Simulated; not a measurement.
Isomers of C₄H₅Cl, relaxed with PBE0-D4/def2-TZVP; electronic energies, one conformer each and not always the lowest. Functionals use def2-TZVPP; CBS adds triple-zeta CCSD(T) − MP2 to the MP2 limit of def2-TZVPP and def2-QZVPP.

(1) Order them by energy at frozen-core CCSD(T)/CBS, lowest first. (An estimate is asked.)
A. `CC1(Cl)C=C1`
B. `ClC1C=CC1`
C. `C#CCCCl`
D. `CC=C=CCl`
E. `CC1=C(Cl)C1`
F. `C=CC(=C)Cl`

(2) How do MP2/CBS(def2), B2PLYP, r2SCAN-D4, PBE0-D4 place them (kcal/mol, against `C=CC(=C)Cl`)? (An estimate is asked.)

Answers

(1) F (0.0 kcal/mol), B (10.1 kcal/mol), C (14.8 kcal/mol), D (16.0 kcal/mol), A (29.3 kcal/mol), E (32.7 kcal/mol).

(2) The program gave:
| isomer | MP2/CBS(def2) | B2PLYP | r2SCAN-D4 | PBE0-D4 |
| --- | --- | --- | --- | --- |
| `C#CCCCl` | 12.7 | 14.9 | 18.5 | 17.4 |
| `CC=C=CCl` | 16.7 | 14.1 | 14.0 | 13.6 |
| `ClC1C=CC1` | 8.6 | 12.3 | 11.8 | 7.8 |
| `CC1=C(Cl)C1` | 29.7 | 31.7 | 30.2 | 27.3 |
| `CC1(Cl)C=C1` | 26.3 | 30.3 | 28.4 | 26.4 |

Wall-clock times of runs on species here: PBE0-D4/def2-TZVP vibrational analysis (2 runs), 2.1 to 2.4 min each. They ran on 4 threads of virtual AMD Turin (where recorded). Some shared hosts; development build.
